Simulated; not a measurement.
An input:

```yaml
crystal:
  lattice:
    - [-2.0166567964, 2.0212446231, 1.6269760957]
    - [2.0212446231, -2.0166567964, 1.6269760957]
    - [2.0097484806, 2.0097484806, -1.6214148789]
  atoms:
    - { symbol: Pa, position: [0.0, 0.0, 0.0] }
hamiltonian:
  xc: r2scan
  pseudopotentials:
    kind: paw_fr
    paw:
      Pa: "pseudopotentials/Pa.paw"
basis:
  ecutwfc: 500
  fft_grid_basis: typed
kpoints:
  mp_grid: { grid: [12, 12, 11], shift: [0, 0, 0] }
magnetization:
  noncollinear: true
  spin_orbit: true
scf:
  occupations: { method: fermi_dirac, width: 0.1 }
```

Output

```
band count auto-derived: 32, from the close of a first SCF at 22 (N_el = 13.0; filled up to band 13; 22 by the electrons, moments and atoms)
Engine: dft, x86_64-unknown-linux-gnu
Pseudopotentials: kind: paw_fr
Pseudopotential: Pa, paw_fr, valence charge 13, recommended cutoff 500 eV (meta_gga) 
Functional definition: r2SCAN
  parameter k0 = 0.174
  parameter k1 = 0.065
  parameter a1 = 4.9479
  exchange = r2scan_x(k0 = k0, k1 = k1, a1 = a1)
  correlation = r2scan_c
non-collinear run that drives no moment, with spin-orbit: no starting moment large enough to seed its density (crystal.atoms[].spin), no starting occupations that ask for one, no magnetisation constraint and no magnetic field, so the semilocal B_xc is pinned to zero
this run first makes a single point of its starting geometry on two collinear spin channels, or without spin where it has no moments, for its own SCFs to start from. `scf.lower_state_search: off` leaves that single point out
Crystal: 1 atoms, lattice volume = 26.436 Å³
Basis set: ecut = 500 eV, 645 PW (Γ), exchange–correlation on 96×96×96 points (64 copies of the dense FFT grid, shifted against one another)
Bands: 16, of which v1, the nominal top of the filled ones, is band 7 counted from 1 (6 counted from 0)
Symmetry: 4 space group operations
Space group: C2/m (ITA 12), of the structure as read, at distance tolerance 3.0e-5 Å
k-points: 433 of 1584
Non-local potential: Pa, projectors of the file, l = 0: 3, l = 1: 2, l = 2: 2, l = 3: 3
PAW form: soft (Blöchl's): semilocal exchange-correlation on the pseudo side does not see the compensation charge
PAW frozen core: Pa, regenerated for the run's functional (the file was generated under x = pbe(κ = 0.804, μ = 0.2195149727645171), c = pbe(β = 0.06672455060314922))
PAW one-centre angular grid: Pa, 2702 points (default); XC on 160 Gauss nodes
Initial density: superposition of atomic densities (chi_scale 0.1, normalization cell)
Initial wavefunctions: pseudopotential atomic-orbital guess
Functional: x = r2scan, c = r2scan; τ floored in thin density (d = 2e-4 eV/Å³)
SCF iter   1: F=—  HF=-13658.142152 eV  |F-HF|=—  |Δ(HF+E_count)|=         —  Δρ=5.74e-2  dr2=1.08e0  dr2_τ=1.19e-2  ethr=3.10e-3  ⟨swp⟩=5.9  Hψ=35597  notcnv=0
SCF iter   2: F=—  HF=-13657.740322 eV  |F-HF|=—  |Δ(HF+E_count)|=   4.02e-1  Δρ=3.31e-2  dr2=3.61e-1  dr2_τ=8.66e-3  ethr=3.10e-3  ⟨swp⟩=2.9  Hψ=15707  notcnv=0  defer=244
SCF iter   3: F=—  HF=-13657.551421 eV  |F-HF|=—  |Δ(HF+E_count)|=   1.89e-1  Δρ=2.23e-3  dr2=7.85e-4  dr2_τ=6.71e-5  ethr=2.78e-3  ⟨swp⟩=2.3  Hψ=13116  notcnv=0  defer=244
SCF iter   4: F=—  HF=-13657.559607 eV  |F-HF|=—  |Δ(HF+E_count)|=         —  Δρ=7.02e-3  dr2=4.35e-3  dr2_τ=9.30e-4  ethr=6.04e-6  ⟨swp⟩=2.2  Hψ=15329  notcnv=0  defer=157
...
SCF iter   1: F=—  HF=-13627.133687 eV  |F-HF|=—  |Δ(HF+E_count)|=         —  Δρ=1.65e-2  dr2=4.41e-2  dr2_τ=3.88e-5  dr2_m=0.00e0 (ungated)  ethr=3.44e-4  |M|=0.00e0 ∫|m|=0.00e0 μB  |m|>n=0.0e0 m-floor=0.0e0 τ_xc=0.0e0  β_m=0.30  ⟨swp⟩=1.4  Hψ=44535  notcnv=0
SCF iter   2: F=—  HF=-13627.132529 eV  |F-HF|=—  |Δ(HF+E_count)|=   1.16e-3  Δρ=8.43e-3  dr2=8.65e-3  dr2_τ=4.03e-4  dr2_m=0.00e0 (ungated)  ethr=3.39e-4  |M|=0.00e0 ∫|m|=0.00e0 μB  |m|>n=0.0e0 m-floor=0.0e0 τ_xc=0.0e0  β_m=0.43  ⟨swp⟩=2.0  Hψ=10325  notcnv=0
SCF iter   3: F=—  HF=-13627.134689 eV  |F-HF|=—  |Δ(HF+E_count)|=   2.16e-3  Δρ=4.15e-3  dr2=2.55e-3  dr2_τ=1.94e-5  dr2_m=0.00e0 (ungated)  ethr=6.66e-5  |M|=0.00e0 ∫|m|=0.00e0 μB  |m|>n=0.0e0 m-floor=0.0e0 τ_xc=0.0e0  β_m=0.48  ⟨swp⟩=1.0  Hψ=6928  notcnv=0
SCF iter   4: F=—  HF=-13627.135121 eV  |F-HF|=—  |Δ(HF+E_count)|=   4.32e-4  Δρ=2.00e-4  dr2=8.57e-6  dr2_τ=9.78e-8  dr2_m=0.00e0 (ungated)  ethr=1.96e-5  |M|=0.00e0 ∫|m|=0.00e0 μB  |m|>n=0.0e0 m-floor=0.0e0 τ_xc=0.0e0  β_m=0.61  ⟨swp⟩=2.0  Hψ=9730  notcnv=0
SCF iter   5: F=—  HF=-13627.135126 eV  |F-HF|=—  |Δ(HF+E_count)|=   5.19e-6  Δρ=6.20e-5  dr2=8.67e-7  dr2_τ=4.59e-9  dr2_m=0.00e0 (ungated)  ethr=6.59e-8  |M|=0.00e0 ∫|m|=0.00e0 μB  |m|>n=0.0e0 m-floor=0.0e0 τ_xc=0.0e0  β_m=0.75  ⟨swp⟩=2.9  Hψ=10572  notcnv=0
SCF iter   6: F=-13627.135126 eV  HF=-13627.135126 eV  |F-HF|=1.09e-8  |Δ(HF+E_count)|=   6.88e-7  Δρ=1.04e-5  dr2=3.19e-8  dr2_τ=4.69e-10  dr2_m=0.00e0 (ungated)  ethr=7.69e-10  |M|=0.00e0 ∫|m|=0.00e0 μB  |m|>n=0.0e0 m-floor=0.0e0 τ_xc=0.0e0  ⟨swp⟩=4.9  Hψ=25837  notcnv=0
SCF 2 converged in 6 iterations: F = -13627.135126 eV  dr2 = 3.19e-8
SCF converged after 6 iterations
Magnetization: |M| = 0.0000 μB,  M = (+0.0000, +0.0000, +0.0000) μB
Absolute magnetization: 0.0000 μB (∫|m|)
  site 0: m = (+0.0000, +0.0000, +0.0000) μB, |m| = 0.0000 μB  (R = 1.34 Å)
Free energy (F): -13627.135126 eV
Harris-Foulkes:  -13627.135126 eV  (|F-HF|=1.09e-8)
Internal energy: -13627.063575 eV  (E = F + TS)
E sigma→0 (E₀):  -13627.099350 eV
Entropy (-TS):   -0.071552 eV (-71.552 meV/atom)
Fermi energy:    18.997489 eV
--- Per-component energies (eV) ---
  E_band       = 35.325297
  E_kinetic    = 249.140149
  E_local      = -311.491660  (includes V_loc(G=0)·N_el)
  E_nonlocal   = 183.420301
  E_hartree    = 98.707592
  E_xc         = -220.388285
  E_vxc        = -195.490197  (∫ρ·V_xc dr)
  E_paw        = -12449.229083  (= ΣΔE_a)
  E_vpaw       = -98.155930  (= ΣTr[D̂ρ^β])
  E_aug_tail   = 0.000001  (compensation charges beyond the density's cutoff)
  E_vtau       = 10.490137  (kinetic-family band-sum trace: ∫τ·v_τ [+ j·A + Jᵃ·Aᵃ] dr)
  E_ewald      = -1177.438308
  E_core_change = 0.215717  (= ΣΔE_core)
  E_smearing   = -0.071552  (= −TS)
  E_closure    = 0.000000  (closes the sum)
  Σ components = -13627.135126   (vs F -13627.135126, Δ=0.00e0)
--- Band table (eV; the first three rows and the last of 433) ---
  k-point 0: bands = ["-24.0948", "-24.0948", "-5.3570", "-5.3570", "3.6203", "3.6203", "4.0334", "4.0334", "14.0832", "14.0832", "18.6333", "18.6333", "18.6761", "18.6761", "18.6984", "18.6984", "19.7815", "19.7815", "20.7983", "20.7983", "21.1483", "21.1483", "21.3726", "21.3726", "22.0344", "22.0344", "22.1076", "22.1076", "22.4386", "22.4386", "22.6134", "22.6134"]
  k-point 1: bands = ["-24.0665", "-24.0665", "-5.4235", "-5.4235", "3.3706", "3.3706", "3.9419", "3.9419", "14.5251", "14.5251", "18.3486", "18.3486", "18.6520", "18.6520", "19.1052", "19.1052", "19.8063", "19.8063", "20.8121", "20.8121", "20.9917", "20.9917", "21.3583", "21.3583", "21.7237", "21.7237", "22.0757", "22.0757", "22.4556", "22.4556", "23.3794", "23.3794"]
  k-point 2: bands = ["-23.9895", "-23.9895", "-5.6083", "-5.6083", "2.6894", "2.6894", "3.8358", "3.8358", "15.4072", "15.4072", "18.3177", "18.3177", "18.6171", "18.6171", "19.5624", "19.5624", "19.9007", "19.9007", "20.7104", "20.7104", "20.9510", "20.9510", "21.2545", "21.2545", "21.7132", "21.7132", "22.0642", "22.0642", "22.2437", "22.2437", "24.8173", "24.8173"]
  k-point 432: bands = ["-23.4166", "-23.4166", "-6.6550", "-6.6550", "0.5864", "0.5864", "1.8961", "1.8961", "15.0104", "15.0104", "15.6643", "15.6643", "19.7341", "19.7341", "20.0419", "20.0419", "20.1022", "20.1022", "20.5465", "20.5465", "21.2117", "21.2117", "21.5007", "21.5007", "21.5979", "21.5979", "27.9497", "27.9497", "28.4457", "28.4457", "28.9813", "28.9813"]
```

Run time: the run behind this took 25 s of wall time on 4 threads (processor not recorded). The program was a development build.
